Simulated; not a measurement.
A run for the program: R-CCSD(T)/aug-cc-pVDZ on CH3F (SMILES CF) with ghost functions, monomers drawn apart or pushed together.

Input:
```yaml
crystal:
  periodic: [false, false, false]
  atoms:
    - {symbol: C, position_ang: [0.01802096, -0.43236847, 3.56614830]}
    - {symbol: F, position_ang: [0.99493406, -0.34736307, 2.57411665]}
    - {symbol: H, position_ang: [-0.96099348, -0.36462840, 3.09297914]}
    - {symbol: H, position_ang: [0.12873261, -1.38763223, 4.07959491]}
    - {symbol: H, position_ang: [0.16196019, 0.39206968, 4.26478321]}
basis:
  gaussian:
    orbitals: aug-cc-pVDZ
    ghost_atoms:
      - {symbol: O, position_ang: [1.13825038, -0.00233476, -0.24024359]}
      - {symbol: C, position_ang: [0.08025441, -0.03368116, 0.23001031]}
      - {symbol: O, position_ang: [-0.99127131, -0.06134121, 0.67618702]}
magnetization: {spin_polarized: false}
correlation: {method: ccsd_t, electrons: outside_noble_gas}
scf: {lower_state_search: off}
```

Output:

```
WARN dft: RAYON_NUM_THREADS=1 ignored (pool sized by the plan → 1); use --threads N
Functional definition: HF
these checks for a lower state are left out or cut short: stability, starts, cluster_reference, orbital_swaps, neighbouring_geometries, increment
integrals: 0.30 GiB planned
1083 factors; integrals over basis functions are off by at most 8.7e-4 eV
mean field: 0.28 GiB planned
mean field evaluation 1: about -3783.0160 eV, gradient 2.1e1 eV
mean field evaluation 2: about -3783.0164 eV, gradient 2.1e1 eV
mean field evaluation 4: about -3783.9374 eV, gradient 2.4e0 eV
mean field evaluation 8: about -3783.9513 eV, gradient 9.2e-2 eV
mean field -3783.95130577 eV, -139.0576456326 hartree, gradient 1.4e-6 eV, S^2 0.000000; 0 other end points of the search recorded, 0 dependent functions left out
2 core orbitals not correlated
reference -3783.95130577 eV, -139.0576456326 hartree; 7, 7 occupied and 133, 133 virtual orbitals, 1083 factors
second order -9.79795382 eV of doubles, -0.00000000 eV of singles
coupled cluster: 1.07 GiB planned
cycle   1  -10.05799994 eV  change   -2.6e-1 eV  update   7.0e-2
cycle   2  -10.29355951 eV  change   -2.4e-1 eV  update   2.0e-2
cycle   3  -10.35714765 eV  change   -6.4e-2 eV  update   9.5e-3
cycle   4  -10.35496572 eV  change    2.2e-3 eV  update   1.6e-3
cycle   5  -10.35444218 eV  change    5.2e-4 eV  update   6.1e-4
cycle   6  -10.35471183 eV  change   -2.7e-4 eV  update   1.6e-4
cycle   7  -10.35472045 eV  change   -8.6e-6 eV  update   5.1e-5
cycle   8  -10.35470133 eV  change    1.9e-5 eV  update   1.6e-5
cycle   9  -10.35470236 eV  change   -1.0e-6 eV  update   5.1e-6
perturbative correction -0.25457456 eV, -0.0093554426 hartree
Total energy: -3794.56058269 eV, -139.4475293684 hartree
Checks for a lower state left out: stability, starts, cluster_reference, orbital_swaps, neighbouring_geometries, increment
```

The run converged.

Cost: about 9 core-seconds (a rough figure).
